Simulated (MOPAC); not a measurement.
MOPAC input (AM1):

```
AM1 PRECISE GNORM=0.05 LET XYZ UHF MS=0.5 GEO-OK AUX(PRECISION=9) THREADS=1
C2H3O2

C    -0.25707630 1    0.17154252 1   -0.00050422 1
O     0.25831869 1    1.29780427 1   -0.01294596 1
O    -1.33002752 1   -0.37085156 1    0.00890574 1
C     1.05465506 1   -0.86855523 1    0.00357654 1
H     1.99464496 1   -0.33387121 1   -0.00521180 1
H     0.90052178 1   -1.44156834 1    0.91320689 1
H     0.89303133 1   -1.45810589 1   -0.89410728 1
```

From the last part of the output:

```
                                                       MOPAC v23.2.5 Linux

          FINAL HEAT OF FORMATION =        -44.11153 KCAL/MOL =    -184.56266 KJ/MOL

          COSMO AREA              =         89.37 SQUARE ANGSTROMS
          COSMO VOLUME            =         71.30 CUBIC ANGSTROMS

          GRADIENT NORM           =          0.01932          =       0.00730 PER ATOM
          IONIZATION POTENTIAL    =         11.687410 EV
          ALPHA SOMO LUMO (EV)    =        -11.754  0.718
          BETA  SOMO LUMO (EV)    =        -11.687 -1.862
          NO. OF ALPHA ELECTRONS  =         12
          NO. OF BETA  ELECTRONS  =         11
          MOLECULAR WEIGHT        =         59.0445         POINT GROUP:  Cs

          MOLECULAR DIMENSIONS (Angstroms)

            Atom       Atom       Distance
            H     5    O     3     3.33669
            O     2    H     7     2.99455
            O     2    H     6     1.73620

          SCF CALCULATIONS        =         23

   ATOM   CHEMICAL          X               Y               Z
  NUMBER   SYMBOL      (ANGSTROMS)     (ANGSTROMS)     (ANGSTROMS)

     1       C         -0.14901715  *   0.04448760  *   0.00022087  *
     2       O          0.16185170  *   1.34118167  *  -0.01294533  *
     3       O         -1.34465594  *  -0.26463688  *   0.00799218  *
     4       C          1.03011926  *  -0.87810414  *   0.00376166  *
     5       H          1.99167306  *  -0.31193809  *  -0.00539707  *
     6       H          0.97918358  *  -1.51467799  *   0.92117177  *
     7       H          0.97164051  *  -1.53136950  *  -0.90139167  *

                             CARTESIAN COORDINATES

   1    C       -0.149017150     0.044487604     0.000220872
   2    O        0.161851701     1.341181667    -0.012945334
   3    O       -1.344655943    -0.264636884     0.007992176
   4    C        1.030119259    -0.878104137     0.003761664
   5    H        1.991673064    -0.311938093    -0.005397074
   6    H        0.979183584    -1.514677992     0.921171766
   7    H        0.971640506    -1.531369495    -0.901391672

           Empirical Formula: C2 H3 O2  =     7 atoms

      MOLECULAR POINT GROUP   :   Cs

          ALPHA EIGENVALUES
 -40.98430 -37.17283 -31.54010 -22.46982 -18.28095 -17.89225 -17.28560 -14.45680
 -14.31461 -14.12610 -12.77014 -11.75374   0.71840   2.24908   3.17351   3.49296
   3.77874   4.31859   5.98936

           BETA EIGENVALUES
 -40.04301 -35.36976 -31.04181 -21.80658 -17.82113 -17.05171 -16.55200 -14.20177
 -14.07960 -12.46531 -11.68741  -1.86192   0.71348   2.50697   3.26293   3.52919
   3.81831   4.63983   6.17593

              NET ATOMIC CHARGES AND DIPOLE CONTRIBUTIONS

  ATOM NO.   TYPE          CHARGE      No. of ELECS.   s-Pop       p-Pop
    1          C           0.257811        3.7422     1.23859     2.50360
    2          O          -0.076920        6.0769     1.93414     4.14278
    3          O          -0.313245        6.3132     1.91664     4.39661
    4          C          -0.231278        4.2313     1.22891     3.00236
    5          H           0.109933        0.8901     0.89007
    6          H           0.126848        0.8732     0.87315
    7          H           0.126851        0.8731     0.87315
 DIPOLE           X         Y         Z       TOTAL
 POINT-CHG.     2.875    -1.087    -0.002     3.074
 HYBRID         0.127     0.008    -0.001     0.127
 SUM            3.002    -1.080    -0.003     3.190

          ATOMIC ORBITAL ELECTRON POPULATIONS

     Atom    s        px        py        pz
    1  C   1.23859   0.92040   0.84202   0.74118
    2  O   1.93414   1.07803   1.21135   1.85340
    3  O   1.91664   1.12519   1.83926   1.43216
    4  C   1.22891   0.95192   0.98750   1.06294
    5  H   0.89007
    6  H   0.87315
    7  H   0.87315

                    (SZ)    =    0.500000
                    (S**2)  =    0.754124

          ATOMIC ORBITAL SPIN POPULATIONS

    Atom   Total    s     px     py     pz
         Atomic
    1  C -0.0544 -0.010 -0.020 -0.022 -0.002
    2  O  0.9775  0.008  0.853  0.099  0.018
    3  O  0.0145 -0.002  0.039 -0.006 -0.016
    4  C  0.0653  0.008  0.021  0.033  0.003
    5  H -0.0043 -0.004
    6  H  0.0007  0.001
    7  H  0.0007  0.001

 **********************
 *                    *
 * JOB ENDED NORMALLY *
 *                    *
 **********************

 == MOPAC DONE ==
```
